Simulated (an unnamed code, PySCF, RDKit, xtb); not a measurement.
Noncovalent pair: HCl (SMILES Cl) (first 2 atoms) with HCl (SMILES Cl); geometry from B3LYP-D3(BJ)/def2-TZVP, rigid monomers moved along the line of their centres of mass till Cl1···H4 is 3.48 Å.
(charge 0, multiplicity 1):
```xyz
4

Cl    -0.1630     0.3794    -0.1016
H      0.9635    -0.2287    -0.1961
Cl     0.5128     0.0780     4.5846
H      0.1398     0.2633     3.3658
```

```
level                                                                 interaction energy (kcal/mol)  minus MP2/CBS(aug-cc-pV(T+d)Z, aug-cc-pV(Q+d)Z) + ΔCCSD(T)/aug-cc-pV(T+d)Z  cost
--------------------------------------------------------------------  -----------------------------  --------------------------------------------------------------------------  ----
UFF                                                                                           -0.26                                                                        0.66     -
GFN1-xTB                                                                                      -0.46                                                                        0.46     -
GFN2-xTB                                                                                      -0.83                                                                        0.10     -
HF/aug-cc-pV(Q+d)Z                                                                            -0.60                                                                        0.33     -
PBE-D4/def2-TZVPPD                                                                            -1.08                                                                       -0.15    ×1
r2SCAN-D3(BJ)/def2-TZVPPD                                                                     -0.94                                                                       -0.02    ×1
B3LYP/6-311+G** (no counterpoise)                                                             -0.78                                                                        0.15     -
B3LYP/def2-TZVPPD                                                                             -0.56                                                                        0.36    ×1
B3LYP-D4/def2-TZVPPD                                                                          -0.90                                                                        0.03    ×1
M06-2X/6-31G* (no counterpoise)                                                               -0.96                                                                       -0.03     -
wB97M-V/def2-TZVPPD                                                                           -0.88                                                                        0.04    ×3
MP2/aug-cc-pV(T+d)Z                                                                           -0.96                                                                       -0.03     -
SCS-MP2/aug-cc-pV(Q+d)Z                                                                       -0.87                                                                        0.06     -
MP2/CBS(aug-cc-pV(T+d)Z, aug-cc-pV(Q+d)Z) + ΔCCSD(T)/aug-cc-pV(T+d)Z                          -0.93                                                                        0.00   ×10
```

 The comparison column counts from a level with limits of its own.

The rows run from -1.08 (PBE-D4/def2-TZVPPD) to -0.26 kcal/mol (UFF). The dispersion term adds -0.33 in B3LYP-D4.

Interaction energies are E(AB) − E(A) − E(B) at the monomers' geometry in the complex; basis-set methods are counterpoise corrected. Rows marked so take none. RDKit's UFF carries no charges.

Frozen-core correlation. CBS: X⁻³ extrapolation of the correlation energy, Hartree–Fock from the larger set. Rows in 6-311+G**, 6-31G* carry no dispersion term and start afresh at each structure (6-31G* with six Cartesian d functions).

Codes used: unnamed code (Gaussian basis) for Hartree–Fock, density functionals and correlated methods; PySCF for 6-311+G** rows, 6-31G* rows, the dispersion terms; RDKit for the force fields; xtb for the GFN methods. Values without a source in brackets are computed.

Costs are rough ratios of core time to PBE/def2-TZVPPD (about 2.9 s over the structures, on one shared machine); a dash marks a level with no comparable run of its own.

The unnamed code is a first-principles code.
